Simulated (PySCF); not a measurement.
Gas-phase reaction: 5 AlHCl2 + CH4 + C4H6 (cyclic) = 5 Al(CH3)Cl2

Method: PySCF energies plus ideal-gas RRHO corrections (1 bar). † marks an energy on the PBE0/def2-TZVP geometry and frequencies; other levels use their own. MP2 freezes the core. 6-31G* has spherical d functions here. All species are closed-shell singlets. B3LYP is the form with VWN-RPA correlation. AlHCl2, Al(CH3)Cl2: computed as isolated molecules; such fragments, hydroxides, amides, oligomers or adducts are transient or little studied in the gas. MP2 isn't extrapolated to the basis-set limit.

```json
[
 {"level": "B3LYP/6-31G*", "ΔH°(298 K), kJ": "…"},
 {"level": "B3LYP/def2-TZVP†", "ΔH°(298 K), kJ": "-414"},
 {"level": "HF/6-31G*", "ΔH°(298 K), kJ": "-371"},
 {"level": "M06-2X/def2-TZVP†", "ΔH°(298 K), kJ": "-472"},
 {"level": "MP2/def2-SVP†", "ΔH°(298 K), kJ": "…"},
 {"level": "MP2/def2-TZVPP†", "ΔH°(298 K), kJ": "…"},
 {"level": "PBE/def2-SVP", "ΔH°(298 K), kJ": "-421"},
 {"level": "PBE0/def2-TZVP", "ΔH°(298 K), kJ": "-443"},
 {"level": "r2SCAN/def2-TZVP†", "ΔH°(298 K), kJ": "…"},
 {"level": "ωB97M-V/def2-TZVP†", "ΔH°(298 K), kJ": "-446"},
 {"level": "ωB97X-V/def2-TZVP†", "ΔH°(298 K), kJ": "-437"}
]
```

Q: What belongs in the gaps?

A: 
- B3LYP/6-31G*, ΔH°(298 K), kJ: -405
- MP2/def2-SVP†, ΔH°(298 K), kJ: -409
- MP2/def2-TZVPP†, ΔH°(298 K), kJ: -451
- r2SCAN/def2-TZVP†, ΔH°(298 K), kJ: -463
